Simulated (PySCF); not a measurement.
**C₄H₅F: core binding energies at several levels of theory**

How much do the core binding energies of C₄H₅F (`C[C@@H]1C=C1F`) depend on the level of theory, and what does each level cost?

Programs: PySCF 2.14.0, with density-fitted response routines of our own. Each step states its level of theory. These are calculated values for one molecule in the gas phase, unless marked as measured. Atoms are numbered from 0 throughout.

### Step 1. The molecule as given

10 atoms, charge 0, multiplicity 1; geometry from: GFN2-xTB. The atoms were then displaced at random by about 0.01 Å, so the start is not that level's minimum.

Bonds of the start (Å): C0–C1 1.49, C1–C2 1.52, C2–C3 1.29, C3–F4 1.31, C3–C1 1.51, C0–H5 1.13, C0–H6 1.07, C0–H7 1.09, C1–H8 1.11, C2–H9 1.06.

### Step 2. Optimising the geometry at PBE0-D3(BJ)/def2-SVP

The job: settings as JSON, then the geometry in Å.

```
{"job": {"xc": "PBE0", "basis": "def2-SVP", "d3": "d3bj", "grid": 1, "shake": 0.01, "kind": "geom"}, "charge": 0, "multiplicity": 1}
C     -1.254660    -0.021740    -0.204650
C      0.039090     0.034460     0.528370
C      1.258630     0.677810    -0.110580
C      1.288190    -0.610400    -0.031800
F      1.839480    -1.777570    -0.273510
H     -1.857930     0.905180     0.002910
H     -1.850820    -0.862900     0.099240
H     -1.093850    -0.047880    -1.287160
H     -0.069120     0.098740     1.631030
H      1.751430     1.583360    -0.374920
```

On the command line:

```
$ OMP_NUM_THREADS=1 python probes_run.py task.json out
```

One launch serves the whole session: the jobs run in the order shown.

The log of the run:

```text
step   0  E = -254.69990696  max force = 0.030353
step   1  E = -254.69920979  max force = 0.023514
step   2  E = -254.70229724  max force = 0.009366
step   3  E = -254.70336020  max force = 0.005225
step   4  E = -254.70358665  max force = 0.002723
step   5  E = -254.70362978  max force = 0.002122
step   6  E = -254.70372483  max force = 0.001218
step   7  E = -254.70373678  max force = 0.000974
step   8  E = -254.70374324  max force = 0.000434
optimisation converged
```

Wall time 21 s (1 thread of Arm Neoverse V2, shared host); peak memory 0.39 GiB.

Relaxation path: (the energy doesn't fall at every step)

```csv
step,energy from step 0 (eV),largest force component (eV/Å)
0,0.0000,1.5608
1,0.0190,1.2091
2,-0.0650,0.4816
3,-0.0940,0.2687
4,-0.1001,0.1400
5,-0.1013,0.1091
6,-0.1039,0.0626
7,-0.1042,0.0501
8,-0.1044,0.0223
```

Distances of close pairs at the start and the end, largest changes first:

| bond | before (Å) | after (Å) | change (Å) |
| --- | --- | --- | --- |
| C1–C3 | 1.513 | 1.469 | -0.044 |
| C0–H6 | 1.075 | 1.102 | +0.027 |
| C1–C2 | 1.520 | 1.547 | +0.027 |
| C0–C1 | 1.488 | 1.512 | +0.024 |
| C0–H5 | 1.125 | 1.102 | -0.023 |
| C2–H9 | 1.064 | 1.085 | +0.021 |
| C0–H7 | 1.095 | 1.101 | +0.006 |
| C3–F4 | 1.313 | 1.307 | -0.006 |

The next job starts from the end point, and lists it.

```
                         at the end point                 value
  point group (found at 0.08 Å tolerance)                    C1
rotational constants (GHz, main isotopes)  10.660, 3.761, 3.072
                        dipole moment (D)                  1.03
```

### Step 3. Core holes by ΔSCF: SCAN, X2C

The job: settings as JSON, then the geometry in Å.

```
{"job": {"kind": "xps"}, "charge": 0, "multiplicity": 1}
C     -1.145122    -0.049038     0.592352
C      0.313766    -0.302339     0.284488
C      1.189697     0.762485    -0.416507
C      0.859933    -0.295027    -1.079127
F      0.928017    -0.972057    -2.195259
H     -1.258482     0.465429     1.560097
H     -1.708938    -0.993898     0.654564
H     -1.611070     0.577013    -0.184165
H      0.808110    -0.941537     1.038650
H      1.681969     1.721164    -0.289976
```

Level: delta-SCF UKS SCAN, pcX-2 on the ionised atom, pcseg-1 elsewhere, spin-free X2C.

The log of the run:

```text
ground state, core basis on atom 0 (C), 126 functions
  cycle   1  E = -255.11256379  |g| = 4.98e-01
  cycle   2  E = -255.06207618  |g| = 6.71e-01
  cycle   3  E = -255.16320246  |g| = 1.52e-01
  cycle   4  E = -255.16863817  |g| = 5.76e-02
  cycle   5  E = -255.16933530  |g| = 1.98e-02
  cycle   6  E = -255.16942345  |g| = 4.76e-03
  cycle   7  E = -255.16942832  |g| = 1.95e-03
  cycle   8  E = -255.16942866  |g| = 7.26e-04
  cycle   9  E = -255.16942883  |g| = 1.35e-04
  E(ground) = -255.17374790 Eh
hole in C 1s of atom 0
  cycle   1  E = -243.93155730  |g| = 1.50e+00
  cycle   2  E = -243.26229976  |g| = 1.81e+00
  cycle   3  E = -244.42922364  |g| = 3.64e-01
  cycle   4  E = -244.46755420  |g| = 1.99e-01
  cycle   5  E = -244.48645700  |g| = 5.21e-02
  cycle   6  E = -244.48723211  |g| = 2.90e-02
  cycle   7  E = -244.48761592  |g| = 1.09e-02
  cycle   8  E = -244.48766931  |g| = 5.35e-03
  cycle   9  E = -244.48768158  |g| = 1.91e-03
  cycle  10  E = -244.48768385  |g| = 7.92e-04
  cycle  11  E = -244.48768423  |g| = 2.53e-04
  E(ion) = -244.49158825 Eh   <S^2> = 0.7680   hole on atom = 1.000   binding energy = 290.676 eV
ground state, core basis on atom 1 (C), 126 functions
  cycle   1  E = -255.17232581  |g| = 5.93e-02
  cycle   2  E = -255.17227622  |g| = 2.49e-02
  cycle   3  E = -255.17231663  |g| = 2.14e-02
  cycle   4  E = -255.17241969  |g| = 6.36e-03
  cycle   5  E = -255.17243060  |g| = 7.04e-04
  cycle   6  E = -255.17243035  |g| = 1.91e-04
  E(ground) = -255.17646632 Eh
hole in C 1s of atom 1
  cycle   1  E = -243.89245791  |g| = 1.51e+00
  cycle   2  E = -242.89324092  |g| = 2.07e+00
  cycle   3  E = -244.38088314  |g| = 4.56e-01
  cycle   4  E = -244.43306905  |g| = 2.94e-01
  cycle   5  E = -244.45841279  |g| = 8.46e-02
  cycle   6  E = -244.46066120  |g| = 3.07e-02
  cycle   7  E = -244.46103176  |g| = 1.74e-02
  cycle   8  E = -244.46118526  |g| = 7.01e-03
  cycle   9  E = -244.46121976  |g| = 2.28e-03
  cycle  10  E = -244.46122646  |g| = 1.41e-03
  cycle  11  E = -244.46122880  |g| = 3.81e-04
  E(ion) = -244.46533131 Eh   <S^2> = 0.7777   hole on atom = 1.000   binding energy = 291.465 eV
ground state, core basis on atom 2 (C), 126 functions
  cycle   1  E = -255.17339045  |g| = 5.82e-02
  cycle   2  E = -255.17316071  |g| = 3.51e-02
  cycle   3  E = -255.17293569  |g| = 4.57e-02
  cycle   4  E = -255.17346136  |g| = 6.87e-03
  cycle   5  E = -255.17347122  |g| = 8.59e-04
  cycle   6  E = -255.17347198  |g| = 2.49e-04
  E(ground) = -255.17817074 Eh
hole in C 1s of atom 2
  cycle   1  E = -243.91231914  |g| = 1.51e+00
  cycle   2  E = -242.82406635  |g| = 2.07e+00
  cycle   3  E = -244.32781504  |g| = 6.27e-01
  cycle   4  E = -244.44096804  |g| = 3.64e-01
  cycle   5  E = -244.48283160  |g| = 1.17e-01
  cycle   6  E = -244.48773121  |g| = 3.88e-02
  cycle   7  E = -244.48845537  |g| = 1.06e-02
  cycle   8  E = -244.48853200  |g| = 6.66e-03
  cycle   9  E = -244.48856831  |g| = 2.80e-03
  cycle  10  E = -244.48858433  |g| = 1.62e-03
  cycle  11  E = -244.48858715  |g| = 6.37e-04
  cycle  12  E = -244.48858700  |g| = 2.75e-04
  E(ion) = -244.49291265 Eh   <S^2> = 0.7949   hole on atom = 1.000   binding energy = 290.761 eV
ground state, core basis on atom 3 (C), 126 functions
  cycle   1  E = -255.17776704  |g| = 6.03e-02
  cycle   2  E = -255.17720039  |g| = 5.32e-02
  cycle   3  E = -255.17730703  |g| = 4.91e-02
  cycle   4  E = -255.17789576  |g| = 2.73e-03
  cycle   5  E = -255.17789919  |g| = 9.79e-04
  cycle   6  E = -255.17789770  |g| = 2.32e-04
  E(ground) = -255.18229183 Eh
hole in C 1s of atom 3
  cycle   1  E = -243.83659092  |g| = 1.51e+00
  cycle   2  E = -242.13799137  |g| = 2.41e+00
  cycle   3  E = -244.16506372  |g| = 7.08e-01
  cycle   4  E = -244.24680075  |g| = 6.03e-01
  cycle   5  E = -244.39892604  |g| = 1.23e-01
  cycle   6  E = -244.40442022  |g| = 3.89e-02
  cycle   7  E = -244.40528155  |g| = 1.20e-02
  cycle   8  E = -244.40554096  |g| = 8.47e-03
  cycle   9  E = -244.40572190  |g| = 6.60e-03
  cycle  10  E = -244.40584694  |g| = 5.28e-03
  cycle  11  E = -244.40587926  |g| = 1.52e-03
  cycle  12  E = -244.40588140  |g| = 8.56e-04
  cycle  13  E = -244.40588231  |g| = 4.05e-04
  E(ion) = -244.41029741 Eh   <S^2> = 0.8539   hole on atom = 1.000   binding energy = 293.121 eV
ground state, core basis on atom 4 (F), 126 functions
  cycle   1  E = -255.21637870  |g| = 1.21e-01
  cycle   2  E = -255.21463937  |g| = 1.06e-01
  cycle   3  E = -255.21510846  |g| = 8.89e-02
  cycle   4  E = -255.21672537  |g| = 1.55e-02
  cycle   5  E = -255.21677843  |g| = 7.86e-04
  cycle   6  E = -255.21677849  |g| = 3.27e-04
  E(ground) = -255.22293992 Eh
hole in F 1s of atom 4
  cycle   1  E = -228.82137065  |g| = 2.58e+00
  cycle   2  E = -227.83924575  |g| = 2.55e+00
  cycle   3  E = -229.02291963  |g| = 1.10e+00
  cycle   4  E = -229.52190851  |g| = 6.23e-01
  cycle   5  E = -229.71731977  |g| = 8.26e-02
  cycle   6  E = -229.71836156  |g| = 6.45e-02
  cycle   7  E = -229.72054508  |g| = 9.92e-03
  cycle   8  E = -229.72060090  |g| = 3.76e-03
  cycle   9  E = -229.72061537  |g| = 1.92e-03
  cycle  10  E = -229.72062754  |g| = 1.72e-03
  cycle  11  E = -229.72064674  |g| = 1.61e-03
  cycle  12  E = -229.72067740  |g| = 1.35e-03
  cycle  13  E = -229.72070702  |g| = 9.69e-04
  cycle  14  E = -229.72070637  |g| = 5.94e-04
  cycle  15  E = -229.72071077  |g| = 5.36e-04
  cycle  16  E = -229.72071064  |g| = 1.95e-04
  E(ion) = -229.73267362 Eh   <S^2> = 0.7709   hole on atom = 1.000   binding energy = 693.625 eV
```

It took 22 s on 1 thread of Arm Neoverse V2, shared host; peak memory 0.42 GiB.

The holes in one table. −ε is the ground-state orbital energy:

| hole | stands for | environment | ΔSCF (eV) | −ε (eV) | ⟨S²⟩ |
| --- | --- | --- | --- | --- | --- |
| C1s on C0 | C0 | methyl carbon | 290.68 | 273.4 | 0.768 |
| C1s on C1 | C1 | three-membered-ring carbon | 291.46 | 274.6 | 0.778 |
| C1s on C2 | C2 | alkene CH | 290.76 | 274.1 | 0.795 |
| C1s on C3 | C3 | fully substituted alkene carbon | 293.12 (doubtful) | 276.3 | 0.854 |
| F1s on F4 | F4 | vinylic fluorine | 693.63 | 667.9 | 0.771 |

Doubtful: the ion did not converge, its hole moved, or its ⟨S²⟩ is well above 0.75.

### Step 4. Core-electron binding energies: B3LYP, X2C

Same as in step 3 but for these lines:

```diff
@@ -1,2 +1,2 @@
-{"job": {"kind": "xps"}, "charge": 0, "multiplicity": 1}
+{"job": {"kind": "xps", "xc": "B3LYP"}, "charge": 0, "multiplicity": 1}
 C     -1.145122    -0.049038     0.592352
```

Method: delta-SCF UKS B3LYP, pcX-2 on the ionised atom, pcseg-1 elsewhere, spin-free X2C.

The log of the run:

```text
ground state, core basis on atom 0 (C), 126 functions
  cycle   1  E = -255.23532503  |g| = 4.59e-01
  cycle   2  E = -255.20251994  |g| = 6.04e-01
  cycle   3  E = -255.27864483  |g| = 1.03e-01
  cycle   4  E = -255.28092634  |g| = 4.50e-02
  cycle   5  E = -255.28135899  |g| = 1.18e-02
  cycle   6  E = -255.28138733  |g| = 3.31e-03
  cycle   7  E = -255.28138956  |g| = 8.71e-04
  cycle   8  E = -255.28139108  |g| = 1.54e-04
  E(ground) = -255.28158473 Eh
hole in C 1s of atom 0
  cycle   1  E = -244.04693451  |g| = 1.51e+00
  cycle   2  E = -243.53551669  |g| = 1.73e+00
  cycle   3  E = -244.55799302  |g| = 2.91e-01
  cycle   4  E = -244.58571334  |g| = 1.36e-01
  cycle   5  E = -244.59453648  |g| = 2.87e-02
  cycle   6  E = -244.59484746  |g| = 1.34e-02
  cycle   7  E = -244.59493227  |g| = 3.70e-03
  cycle   8  E = -244.59493951  |g| = 1.55e-03
  cycle   9  E = -244.59494125  |g| = 8.00e-04
  cycle  10  E = -244.59494159  |g| = 3.63e-04
  E(ion) = -244.59516198 Eh   <S^2> = 0.7599   hole on atom = 1.000   binding energy = 290.792 eV
ground state, core basis on atom 1 (C), 126 functions
  cycle   1  E = -255.28301893  |g| = 4.30e-02
  cycle   2  E = -255.28298539  |g| = 1.93e-02
  cycle   3  E = -255.28300609  |g| = 1.68e-02
  cycle   4  E = -255.28307072  |g| = 2.52e-03
  cycle   5  E = -255.28307297  |g| = 4.53e-04
  E(ground) = -255.28335474 Eh
hole in C 1s of atom 1
  cycle   1  E = -244.00822611  |g| = 1.52e+00
  cycle   2  E = -243.22054861  |g| = 1.96e+00
  cycle   3  E = -244.51955301  |g| = 3.53e-01
  cycle   4  E = -244.55649378  |g| = 1.90e-01
  cycle   5  E = -244.56746542  |g| = 4.83e-02
  cycle   6  E = -244.56828031  |g| = 1.15e-02
  cycle   7  E = -244.56834703  |g| = 2.92e-03
  cycle   8  E = -244.56835228  |g| = 2.38e-03
  cycle   9  E = -244.56835586  |g| = 8.82e-04
  cycle  10  E = -244.56835575  |g| = 3.40e-04
  E(ion) = -244.56865841 Eh   <S^2> = 0.7622   hole on atom = 1.000   binding energy = 291.562 eV
ground state, core basis on atom 2 (C), 126 functions
  cycle   1  E = -255.28458395  |g| = 4.49e-02
  cycle   2  E = -255.28442874  |g| = 3.16e-02
  cycle   3  E = -255.28450828  |g| = 2.58e-02
  cycle   4  E = -255.28466395  |g| = 5.02e-03
  cycle   5  E = -255.28467006  |g| = 4.33e-04
  E(ground) = -255.28487280 Eh
hole in C 1s of atom 2
  cycle   1  E = -244.02581842  |g| = 1.52e+00
  cycle   2  E = -243.14833879  |g| = 1.98e+00
  cycle   3  E = -244.49782699  |g| = 4.84e-01
  cycle   4  E = -244.56677081  |g| = 2.70e-01
  cycle   5  E = -244.59120037  |g| = 6.73e-02
  cycle   6  E = -244.59277014  |g| = 2.05e-02
  cycle   7  E = -244.59298239  |g| = 4.36e-03
  cycle   8  E = -244.59300285  |g| = 2.67e-03
  cycle   9  E = -244.59301224  |g| = 1.21e-03
  cycle  10  E = -244.59301602  |g| = 5.73e-04
  cycle  11  E = -244.59301640  |g| = 2.06e-04
  E(ion) = -244.59320335 Eh   <S^2> = 0.7715   hole on atom = 1.000   binding energy = 290.935 eV
ground state, core basis on atom 3 (C), 126 functions
  cycle   1  E = -255.28857313  |g| = 4.82e-02
  cycle   2  E = -255.28827516  |g| = 4.49e-02
  cycle   3  E = -255.28859535  |g| = 2.27e-02
  cycle   4  E = -255.28870948  |g| = 7.02e-03
  cycle   5  E = -255.28871974  |g| = 4.14e-04
  E(ground) = -255.28906125 Eh
hole in C 1s of atom 3
  cycle   1  E = -243.95235350  |g| = 1.52e+00
  cycle   2  E = -242.89253804  |g| = 2.13e+00
  cycle   3  E = -244.39948018  |g| = 4.98e-01
  cycle   4  E = -244.45611978  |g| = 3.45e-01
  cycle   5  E = -244.50838800  |g| = 1.03e-01
  cycle   6  E = -244.51181221  |g| = 1.99e-02
  cycle   7  E = -244.51202610  |g| = 5.49e-03
  cycle   8  E = -244.51207534  |g| = 3.86e-03
  cycle   9  E = -244.51210241  |g| = 2.07e-03
  cycle  10  E = -244.51212151  |g| = 9.69e-04
  cycle  11  E = -244.51212332  |g| = 3.01e-04
  E(ion) = -244.51239548 Eh   <S^2> = 0.7836   hole on atom = 1.000   binding energy = 293.248 eV
ground state, core basis on atom 4 (F), 126 functions
  cycle   1  E = -255.33322687  |g| = 8.60e-02
  cycle   2  E = -255.33278713  |g| = 6.73e-02
  cycle   3  E = -255.33318003  |g| = 4.21e-02
  cycle   4  E = -255.33344404  |g| = 7.89e-03
  cycle   5  E = -255.33345995  |g| = 5.75e-04
  cycle   6  E = -255.33345927  |g| = 1.78e-04
  E(ground) = -255.33369946 Eh
hole in F 1s of atom 4
  cycle   1  E = -228.94762071  |g| = 2.60e+00
  cycle   2  E = -228.28428773  |g| = 2.46e+00
  cycle   3  E = -229.40039841  |g| = 9.37e-01
  cycle   4  E = -229.70052529  |g| = 5.61e-01
  cycle   5  E = -229.85257195  |g| = 5.67e-02
  cycle   6  E = -229.85316514  |g| = 4.22e-02
  cycle   7  E = -229.85406504  |g| = 4.69e-03
  cycle   8  E = -229.85407548  |g| = 1.87e-03
  cycle   9  E = -229.85407764  |g| = 3.73e-04
  E(ion) = -229.85424547 Eh   <S^2> = 0.7557   hole on atom = 1.000   binding energy = 693.331 eV
```

It took 20 s on 1 thread of Arm Neoverse V2, shared host; peak memory 0.48 GiB.

The holes in one table. −ε is the ground-state orbital energy:

```
     hole  stands for                      environment  ΔSCF (eV)  −ε (eV)   ⟨S²⟩
C1s on C0          C0                    methyl carbon     290.79    276.8  0.760
C1s on C1          C1       three-membered-ring carbon     291.56    277.9  0.762
C1s on C2          C2                        alkene CH     290.94    277.5  0.772
C1s on C3          C3  fully substituted alkene carbon     293.25    279.6  0.784
F1s on F4          F4                 vinylic fluorine     693.33    673.3  0.756
```

### Step 5. Core holes by ΔSCF: PBE0, X2C

Same as in step 4 but for these lines:

```diff
@@ -1,2 +1,2 @@
-{"job": {"kind": "xps", "xc": "B3LYP"}, "charge": 0, "multiplicity": 1}
+{"job": {"kind": "xps", "xc": "PBE0"}, "charge": 0, "multiplicity": 1}
 C     -1.145122    -0.049038     0.592352
```

Method: delta-SCF UKS PBE0, pcX-2 on the ionised atom, pcseg-1 elsewhere, spin-free X2C.

The log of the run:

```text
ground state, core basis on atom 0 (C), 126 functions
  cycle   1  E = -254.95335891  |g| = 4.18e-01
  cycle   2  E = -254.93542383  |g| = 5.12e-01
  cycle   3  E = -254.98934371  |g| = 8.75e-02
  cycle   4  E = -254.99097472  |g| = 3.93e-02
  cycle   5  E = -254.99130806  |g| = 9.37e-03
  cycle   6  E = -254.99132496  |g| = 2.87e-03
  cycle   7  E = -254.99132722  |g| = 6.59e-04
  cycle   8  E = -254.99132733  |g| = 1.29e-04
  E(ground) = -254.99153707 Eh
hole in C 1s of atom 0
  cycle   1  E = -243.77891625  |g| = 1.51e+00
  cycle   2  E = -243.41223134  |g| = 1.60e+00
  cycle   3  E = -244.29326974  |g| = 2.74e-01
  cycle   4  E = -244.31958165  |g| = 1.14e-01
  cycle   5  E = -244.32571884  |g| = 2.41e-02
  cycle   6  E = -244.32595488  |g| = 1.03e-02
  cycle   7  E = -244.32600746  |g| = 3.35e-03
  cycle   8  E = -244.32601398  |g| = 1.50e-03
  cycle   9  E = -244.32601599  |g| = 6.94e-04
  cycle  10  E = -244.32601584  |g| = 3.63e-04
  E(ion) = -244.32625634 Eh   <S^2> = 0.7630   hole on atom = 1.000   binding energy = 290.217 eV
ground state, core basis on atom 1 (C), 126 functions
  cycle   1  E = -254.99419275  |g| = 5.91e-02
  cycle   2  E = -254.99418390  |g| = 1.70e-02
  cycle   3  E = -254.99418077  |g| = 1.74e-02
  cycle   4  E = -254.99424929  |g| = 2.27e-03
  cycle   5  E = -254.99424994  |g| = 3.07e-04
  E(ground) = -254.99451877 Eh
hole in C 1s of atom 1
  cycle   1  E = -243.73914061  |g| = 1.52e+00
  cycle   2  E = -243.11919114  |g| = 1.82e+00
  cycle   3  E = -244.25255750  |g| = 3.36e-01
  cycle   4  E = -244.28933231  |g| = 1.57e-01
  cycle   5  E = -244.29697794  |g| = 4.14e-02
  cycle   6  E = -244.29758365  |g| = 9.57e-03
  cycle   7  E = -244.29763515  |g| = 2.55e-03
  cycle   8  E = -244.29764183  |g| = 1.59e-03
  cycle   9  E = -244.29764400  |g| = 1.02e-03
  cycle  10  E = -244.29764487  |g| = 3.67e-04
  E(ion) = -244.29793652 Eh   <S^2> = 0.7664   hole on atom = 1.000   binding energy = 291.069 eV
ground state, core basis on atom 2 (C), 126 functions
  cycle   1  E = -254.99519734  |g| = 6.09e-02
  cycle   2  E = -254.99507864  |g| = 3.00e-02
  cycle   3  E = -254.99507802  |g| = 3.00e-02
  cycle   4  E = -254.99529231  |g| = 5.03e-03
  cycle   5  E = -254.99529743  |g| = 2.79e-04
  E(ground) = -254.99547498 Eh
hole in C 1s of atom 2
  cycle   1  E = -243.75621273  |g| = 1.52e+00
  cycle   2  E = -243.04950315  |g| = 1.85e+00
  cycle   3  E = -244.23913468  |g| = 4.56e-01
  cycle   4  E = -244.30481730  |g| = 2.24e-01
  cycle   5  E = -244.32174729  |g| = 5.52e-02
  cycle   6  E = -244.32279650  |g| = 1.76e-02
  cycle   7  E = -244.32296838  |g| = 4.57e-03
  cycle   8  E = -244.32300581  |g| = 2.92e-03
  cycle   9  E = -244.32302098  |g| = 1.56e-03
  cycle  10  E = -244.32302780  |g| = 6.50e-04
  cycle  11  E = -244.32302823  |g| = 2.40e-04
  E(ion) = -244.32319282 Eh   <S^2> = 0.7805   hole on atom = 1.000   binding energy = 290.408 eV
ground state, core basis on atom 3 (C), 126 functions
  cycle   1  E = -254.99962872  |g| = 6.36e-02
  cycle   2  E = -254.99932121  |g| = 4.55e-02
  cycle   3  E = -254.99953036  |g| = 3.34e-02
  cycle   4  E = -254.99979317  |g| = 5.43e-03
  cycle   5  E = -254.99979849  |g| = 2.43e-04
  E(ground) = -255.00007578 Eh
hole in C 1s of atom 3
  cycle   1  E = -243.68353522  |g| = 1.52e+00
  cycle   2  E = -242.83188865  |g| = 1.98e+00
  cycle   3  E = -244.14383041  |g| = 4.69e-01
  cycle   4  E = -244.20543858  |g| = 2.79e-01
  cycle   5  E = -244.23987815  |g| = 8.85e-02
  cycle   6  E = -244.24251619  |g| = 1.75e-02
  cycle   7  E = -244.24273159  |g| = 6.08e-03
  cycle   8  E = -244.24282516  |g| = 4.54e-03
  cycle   9  E = -244.24288548  |g| = 2.68e-03
  cycle  10  E = -244.24292072  |g| = 1.19e-03
  cycle  11  E = -244.24292276  |g| = 3.41e-04
  E(ion) = -244.24313362 Eh   <S^2> = 0.8017   hole on atom = 1.000   binding energy = 292.711 eV
ground state, core basis on atom 4 (F), 126 functions
  cycle   1  E = -255.04415720  |g| = 1.12e-01
  cycle   2  E = -255.04388239  |g| = 5.83e-02
  cycle   3  E = -255.04398578  |g| = 5.22e-02
  cycle   4  E = -255.04438267  |g| = 4.99e-03
  cycle   5  E = -255.04438856  |g| = 8.14e-04
  cycle   6  E = -255.04438826  |g| = 1.82e-04
  E(ground) = -255.04462821 Eh
hole in F 1s of atom 4
  cycle   1  E = -228.67616692  |g| = 2.60e+00
  cycle   2  E = -228.20906427  |g| = 2.32e+00
  cycle   3  E = -229.21785827  |g| = 8.54e-01
  cycle   4  E = -229.46441416  |g| = 5.01e-01
  cycle   5  E = -229.58425788  |g| = 4.86e-02
  cycle   6  E = -229.58483122  |g| = 3.28e-02
  cycle   7  E = -229.58537199  |g| = 3.67e-03
  cycle   8  E = -229.58537923  |g| = 1.53e-03
  cycle   9  E = -229.58538065  |g| = 4.24e-04
  E(ion) = -229.58553164 Eh   <S^2> = 0.7564   hole on atom = 1.000   binding energy = 692.777 eV
```

Wall time 19 s (1 thread of Arm Neoverse V2, shared host); peak memory 0.48 GiB.

Binding energies by hole, beside the orbital energy of the ground state; the difference holds orbital relaxation and, for a density functional, its self-interaction error:

```
     hole  stands for                      environment  ΔSCF (eV)  −ε (eV)   ⟨S²⟩
C1s on C0          C0                    methyl carbon     290.22    278.1  0.763
C1s on C1          C1       three-membered-ring carbon     291.07    279.3  0.766
C1s on C2          C2                        alkene CH     290.41    278.9  0.781
C1s on C3          C3  fully substituted alkene carbon     292.71    281.0  0.802
F1s on F4          F4                 vinylic fluorine     692.78    675.7  0.756
```

(Continued in part 2 of 3.)
